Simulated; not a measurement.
A nudged elastic band was laid between two geometries of C2H4NO (8 atoms, charge -1, multiplicity 1).

The calculation used RKS PBE0-D4/cc-pVDZ.

```yaml
movable_images: 7
climbing_image: yes
spring: 5.0 eV/Å²
optimiser: quadratic models (default)
start_path: through a guess of the saddle point
force_threshold: 0.05 eV/Å
iteration_limit: 60
end_points: relaxed
```

First end point:

```xyz
8
Properties=species:S:1:pos:R:3
C -0.038 0.925 -0.237
C 0.390 -0.477 0.197
N 1.478 -0.935 0.529
O -0.880 -1.262 0.136
H -0.480 0.922 -1.252
H -0.816 1.341 0.432
H 0.839 1.590 -0.227
H -0.493 -2.105 0.423
```

Last end point:

```xyz
8
Properties=species:S:1:pos:R:3
C -0.048 0.756 -0.197
C 0.642 -0.544 0.264
N 1.806 -0.761 0.551
O -0.459 -1.596 0.303
H -0.518 0.660 -1.199
H -0.857 1.080 0.492
H 0.706 1.554 -0.244
H -1.273 -1.150 0.030
```

Task: What changes between the two ends?

Result: No bond is made or broken. The dihedral N3–C2–O4–H8 goes from 0 to 180°.

Task: What energy profile does the band end with?

Result: The forces met the threshold. The highest image is number 5 of 0 to 8, 10.0 kcal/mol above the first end and 1.3 kcal/mol above the last; the last end lies 8.7 kcal/mol above the first. A vibrational analysis at the climbing image gives one clearly imaginary mode, 304i cm⁻¹: a first-order saddle point. Limits of this set-up: an anion without diffuse functions, the dipole of an ion depends on the origin.

```tsv
image	path coordinate (Å)	energy (kcal/mol)	dihedral N3–C2–O4–H8 (°)
0	0.00	0.0	0
1	0.27	1.3	16
2	0.55	4.4	37
3	0.82	7.5	60
4	1.09	9.4	84
5	1.37	10.0	108
6	1.66	9.6	134
7	1.96	8.9	160
8	2.26	8.7	180
```

Task: What is the geometry of the highest image?

Result: 
```xyz
8
Properties=species:S:1:pos:R:3:forces:R:3
C -0.035 0.813 -0.210 0.00 0.01 0.00
C 0.614 -0.531 0.124 -0.01 -0.01 0.00
N 1.742 -0.827 0.465 0.00 0.00 0.00
O -0.558 -1.550 -0.129 0.00 0.00 0.01
H -0.468 0.816 -1.228 0.00 0.00 0.00
H -0.876 1.056 0.473 0.00 0.00 0.00
H 0.714 1.618 -0.129 0.00 0.00 0.00
H -1.134 -1.395 0.633 0.01 0.00 -0.01
```

Task: What are the harmonic wavenumbers there?

Result: 304i, 205, 377, 436, 483, 598, 879, 943, 1030, 1076, 1310, 1435, 1442, 1921, 2973, 3044, 3107, 3774 cm⁻¹.

Run time: 110 s on 1 CPU thread of a shared host.
